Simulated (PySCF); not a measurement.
Nitroaniline, C₆H₆N₂O₂.
Numbering: `[NH2:1][c:2]1[cH:3][cH:4][c:5]([N+:6](=[O:7])[O-:8])[cH:9][cH:10]1`

NICS = −σ at a ghost point: NICS(0) at the centroid of the ring atoms, NICS(1) 1 Å to either side along the normal of their mean plane, zz for the tensor component along that normal. Level: GIAO B97-2/pcSseg-1 (PySCF, non-relativistic, gas phase) on the PBE0-D3(BJ)/def2-SVP geometry, one conformer.

Ring bond lengths (Å): C2–C3 1.412, C3–C4 1.383, C4–C5 1.394, C5–C9 1.394, C9–C10 1.383, C10–C2 1.412.

Problem. Give the NICS values of each ring in ppm.

Solution. 
```tsv
ring	type	NICS(0)	NICS(1), two faces	NICS(1)zz, two faces	rms pucker (Å)	centre to ring atoms, mean (Å)
C2–C3–C4–C5–C9–C10	6-membered carbocycle; formal bonds all aromatic	-8.3	-9.5 / -9.6	-21.5 / -21.7	0.00	1.40
```

Problem. What can be read from them?

Solution. 
- C2–C3–C4–C5–C9–C10: mean NICS(1)zz -21.6 ppm, shielded, aromatic by this magnetic criterion (flat ring, no four-coordinate atom).

Problem. What does the geometric index give? HOMA = 1 − mean of α(R − Ropt)² over the ring bonds, with Krygowski's 1993 parameters (CC: Ropt 1.388 Å, α 257.7 Å⁻²).

Solution. 
- C2–C3–C4–C5–C9–C10: HOMA 0.95 = 1 − EN − GEO, with mean bond length 1.396 Å, EN = α(Ropt − mean)² = 0.018 and GEO = α × variance = 0.036. The geometric and the magnetic index point the same way.

Problem. What is the mean of the two in-plane components of NICS at the first NICS(1) probe listed for ring C2–C3–C4–C5–C9–C10, 1 Å off the ring?

Solution. The isotropic value is a third of the trace: (3 × -9.5 − (-21.5))/2 = -3.5 ppm.

Problem. List the ring angles.

Solution. 
- C2–C3–C4–C5–C9–C10: C2 118.4°, C3 120.8°, C4 119.6°, C5 120.9°, C9 119.6°, C10 120.8°; sum 720.0° against 720° for a flat convex ring.

Problem. How shielded are the nuclei of the rings and their hydrogens (means over atoms taken as equivalent)?

Solution. 
```csv
atoms,environment,σ isotropic (ppm),"principal values of the symmetric part, first atom (ppm)"
C2,aromatic carbon bearing nitrogen,32.2,"-55.9, 1.0, 151.4"
C3 (×2),aromatic CH carbon,72.3,"-6.1, 63.5, 159.5"
C4 (×2),aromatic CH carbon,53.5,"-40.1, 25.6, 175.1"
C5,aromatic carbon bearing nitrogen,43.6,"-17.2, 35.3, 112.6"
H on C3 (×2),aromatic hydrogen,25.03,"21.1, 25.6, 28.4"
H on C4 (×2),aromatic hydrogen,23.12,"19.6, 23.4, 26.4"
```

Problem. How do the values depend on the level or the medium?

Solution. 
```tsv
level	NICS(0), C2–C3–C4–C5–C9–C10	mean NICS(1)zz, C2–C3–C4–C5–C9–C10
B97-2/pcSseg-1, gas	-8.3	-21.6
PBE0/pcSseg-1, gas	-8.3	-21.8
```

The geometry is the same throughout.

The values belong to the conformer `[NH2:1][c:2]1[cH:3][cH:4][c:5]([N+:6](=[O:7])[O-:8])[cH:9][cH:10]1`: C4–C5–N6–O7 180°, H–N1–C2–C3 -170°, H–N1–C2–C3 -11°.

Wall times with 16 atoms in the input: PBE0/pcSseg-1 NMR shielding, 37 s; B97-2/pcSseg-1 NMR shielding, 43 s. They ran on one thread of Arm Neoverse V1. The times give a sense of scale, and aren't a controlled comparison. The machines were shared with other jobs.
